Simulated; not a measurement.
Starting geometry of a relaxation: [ammonia]+, multiplicity 2.

```xyz
4

N      0.0292    -0.0104     0.2831
H     -0.5854    -0.7271    -0.1133
H     -0.3706     0.8671    -0.0983
H      0.9268    -0.1296    -0.0715
```
Charge +1, spin multiplicity 2.

Q: Describe the outcome of relaxing it with PBE/cc-pVDZ, unrestricted as run.

A: After 6 energy evaluations the energy has fallen by 18.7 kcal/mol and the intended bonds are there. The end point (D3h): minimum.

Final geometry:
```xyz
4

N      0.0000     0.0000     0.0000
H     -0.6387    -0.8213    -0.0197
H     -0.3918     0.9640    -0.0019
H      1.0306    -0.1427     0.0216
```

No other multiplicity that converged ends lower. At the end point <S²> = 0.75. Bonds are judged by distance (1.2 times the sum of covalent radii, 1.32 for bridging hydrogen, 1.5 where pieces are held stiffly; atoms across a flat four-ring of two O, N, S or halogen bridges, and doubly bridged s-block atoms, are not joined).
